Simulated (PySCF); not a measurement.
Consider isoprene, `C=CC(=C)C` (C5H8). Numbering: `[CH2:1]=[CH:2][C:3](=[CH2:4])[CH3:5]`

Computed at ωB97X-D3(BJ)/ma-def2-TZVP // PBE0-D3(BJ)/def2-SVP with PySCF (density fitting, grid level 2). The prefix ma- adds one diffuse s and one diffuse p function on all atoms but H. Zero-point and thermal terms (298.15 K, 1 bar) come from unscaled PBE0-D3(BJ)/def2-SVP harmonic frequencies, with soft modes damped to free rotors in the entropy.

Task: What are the vertical and the adiabatic ionisation energy for forming the radical cation?

Result: 8.78 eV vertical and 8.59 eV adiabatic, the latter with zero-point energy.

Task: Where does the unpaired spin of the relaxed radical cation sit?

Result: C4 (alkene carbon) 0.57, C1 (alkene carbon) 0.45 (intrinsic atomic orbital populations).

Task: What oxidation potential follows in acetonitrile (IEF-PCM), given that Fc+/Fc comes at 4.54 V absolute with this functional and basis?

Result: In the gas phase ΔG of oxidation is 8.551 eV, and solvation is -10.1 kJ/mol for the parent and -230.8 kJ/mol for the product, so the absolute potential is 6.26 V, or 1.72 V against Fc+/Fc. Fc+/Fc in acetonitrile, 4.54 V, is ωB97X-D3(BJ)/ma-def2-TZVP on PBE0-D3(BJ)/def2-SVP structures with GFN2-xTB thermal terms. Benchmark calculations put it near 5.0 V in acetonitrile and DMSO, so it is about 0.5 V low, and the value against it can read up to that much too high. The solvent is electrostatics only, on gas-phase structures; the absolute scale refers to an electron at rest in vacuum.

Task: How far is −ε(HOMO) from the vertical value by ΔSCF?

Result: −ε(HOMO) = 8.95 eV, which is 0.17 eV above the ΔSCF value.

Time and hardware: the PySCF run behind this (13 atoms in its input) took 13 min of wall time on one thread of Arm Neoverse V1, with a peak memory of 0.81 GiB. The host was shared, so the time is rough.
